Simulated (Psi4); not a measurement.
# LiCl (SMILES [Li][Cl]) at B2PLYP/def2-TZVP (Cholesky decomposition, density fitting for correlation, cholesky tolerance 1e-05, sweep point 7)

Aim: the vertical singlet–triplet gap of LiCl at B2PLYP/def2-TZVP (Cholesky decomposition, density fitting for correlation, cholesky tolerance 1e-05, sweep point 7), from 2 runs. 

The results are computed with Psi4 1.11.

2 further runs of the same task are left out: 2 set aside as unsound or not needed.

### 1 The system as given

LiCl has 2 atoms, charge 0, and is taken as a singlet. As SMILES, `[Li][Cl]`. Geometry: relaxed at PBE0-D4/def2-TZVP.

Bond lengths: Li1–Cl2 2.014 Å.

### 2 A single-point energy at B2PLYP/def2-TZVP (Cholesky decomposition, density fitting for correlation, cholesky tolerance 1e-05, sweep point 7)

calc.dat

```
memory 1600 mb

molecule molecule1 {
  0 1
  Li     1.61960867    -0.57846406     0.81409401
  Cl    -1.61960867     0.57846406    -0.81409401
  units bohr
  symmetry c1
}

set basis def2-TZVP
set puream true
set scf_type cd
set dft_radial_points 99
set dft_spherical_points 590
set num_frozen_docc 5
set cholesky_tolerance 1e-05

e_tot, wfn = energy("b2plyp", return_wfn=True)
print_variables()
```

Run with:

```bash
$ psi4 -i calc.dat -o calc.out -n 1
```

calc.out:

```text
[...]
  Running in c1 symmetry.
[...]
  Nuclear repulsion =   13.401573309362261
[...]
  Multiplicity = 1
[...]
  Nalpha       = 10
  Nbeta        = 10
[...]
    Number of basis functions: 51
[...]
   @RKS iter   1:  -467.53589978330257   -3.08668e-01   7.38687e-03 DIIS/ADIIS
[...]
   @RKS iter   7:  -467.59830474634276   -3.85211e-09   2.25382e-07 DIIS
[...]
    Orbital Energies [Eh]
    ---------------------
    Doubly Occupied:
       1A   -102.801988     2A     -9.808538     3A     -7.444657
       4A     -7.444283     5A     -7.444283     6A     -2.221950
       7A     -0.820549     8A     -0.329711     9A     -0.303835
      10A     -0.303835
[...]
  @RKS Final Energy:  -467.59830474634276
   => Energetics <=
    Nuclear Repulsion Energy =             13.4015733093622611
    One-Electron Energy =                -673.8787426349499583
    Two-Electron Energy =                 207.2796380074155422
    DFT Exchange-Correlation Energy =     -14.4007734281705666
    Empirical Dispersion Energy =           0.0000000000000000
    VV10 Nonlocal Energy =                  0.0000000000000000
    Total Energy =                       -467.5983047463427624
[...]
 Multipole Moments:
 ------------------------------------------------------------------------------------
     Multipole            Electronic (a.u.)      Nuclear  (a.u.)        Total (a.u.)
 ------------------------------------------------------------------------------------
 L = 1.  Multiply by 2.5417464519 to convert [e a0] to [Debye]
 Dipole X            :         -0.0000000            0.0000000           -0.0000000
 Dipole Y            :         -0.0000000           -0.0000000           -0.0000000
 Dipole Z            :          4.0996022           -1.3020944            2.7975077
 Magnitude           :                                                    2.7975077
[...]
```

It took 4.5 s on 1 thread of Intel Xeon at 2.70GHz, shared host; peak memory 0.35 GiB.

### 3 The triplet at the same level

input.dat

```
memory 1.6 GB

molecule mol {
  0 3
  Li     1.61960867    -0.57846406     0.81409401
  Cl    -1.61960867     0.57846406    -0.81409401
  units au
  symmetry c1
}

set {
  basis def2-TZVP
  reference uks
  puream true
  scf_type cd
  dft_radial_points 99
  dft_spherical_points 590
  num_frozen_docc 5
  cholesky_tolerance 1e-05
  maxiter 100
}

e, wfn = energy("b2plyp", return_wfn=True)
print_variables()
```

Run with:

```bash
$ psi4 -i input.dat -o output.dat -n 1
```

output.dat:

```text
[...]
  Running in c1 symmetry.
[...]
  Nuclear repulsion =   13.401573309362261
[...]
  Multiplicity = 3
[...]
  Nalpha       = 11
  Nbeta        = 9
[...]
    Number of basis functions: 51
[...]
   @UKS iter   1:  -467.40955883159165   -1.82327e-01   3.55380e-03 DIIS/ADIIS
[...]
   @UKS iter   7:  -467.41818451411007   -1.76906e-08   2.54387e-07 DIIS
[...]
   @S^2 Observed:                2.005287600E+00
[...]
    Orbital Energies [Eh]
    ---------------------
    Alpha Occupied:
       1A   -103.033819     2A    -10.037665     3A     -7.691376
       4A     -7.668438     5A     -7.667863     6A     -2.207867
       7A     -1.049267     8A     -0.553440     9A     -0.512217
      10A     -0.490078    11A     -0.132001
    Alpha Virtual:
      12A      0.019637    13A      0.025485    14A      0.052358
      15A      0.126462    16A      0.312311    17A      0.335650
      18A      0.364800    19A      0.380517    20A      0.385047
      21A      0.385369    22A      0.403326    23A      0.413229
      24A      0.578131    25A      0.588899    26A      0.669591
[...]
  @UKS Final Energy:  -467.41818451411007
   => Energetics <=
    Nuclear Repulsion Energy =             13.4015733093622611
    One-Electron Energy =                -670.2054440086021714
    Two-Electron Energy =                 203.7125071095461522
    DFT Exchange-Correlation Energy =     -14.3268209244162552
    Empirical Dispersion Energy =           0.0000000000000000
    VV10 Nonlocal Energy =                  0.0000000000000000
    Total Energy =                       -467.4181845141100666
[...]
 Multipole Moments:
 ------------------------------------------------------------------------------------
     Multipole            Electronic (a.u.)      Nuclear  (a.u.)        Total (a.u.)
 ------------------------------------------------------------------------------------
 L = 1.  Multiply by 2.5417464519 to convert [e a0] to [Debye]
 Dipole X            :         -0.0000000            0.0000000           -0.0000000
 Dipole Y            :         -0.0000000           -0.0000000           -0.0000000
 Dipole Z            :         -0.2261435           -1.3020944           -1.5282379
 Magnitude           :                                                    1.5282379
[...]
```

Wall time 5.1 s (1 thread of Intel Xeon at 2.70GHz, shared host); peak memory 0.35 GiB.

### 4 Outcome

Level: B2PLYP/def2-TZVP (Cholesky decomposition, density fitting for correlation, cholesky tolerance 1e-05, sweep point 7), 5 core orbitals frozen.

| quantity | value |
| --- | --- |
| singlet: total energy | -467.67187 Eh |
| singlet: HOMO energy (SCF part's orbitals) | -8.27 eV |
| singlet: LUMO energy (SCF part's orbitals) | -1.01 eV |
| singlet: HOMO–LUMO gap (SCF part's orbitals) | 7.26 eV |
| triplet: total energy | -467.47990 Eh |
| triplet: HOMO energy (SCF part's orbitals) (highest over α and β) | -3.59 eV |
| triplet: ⟨S²⟩ | 2.005 |
| vertical energy of the triplet above the singlet | 5.224 eV |

In words: At this shape the triplet lies 5.22 eV (120 kcal/mol) above the singlet.
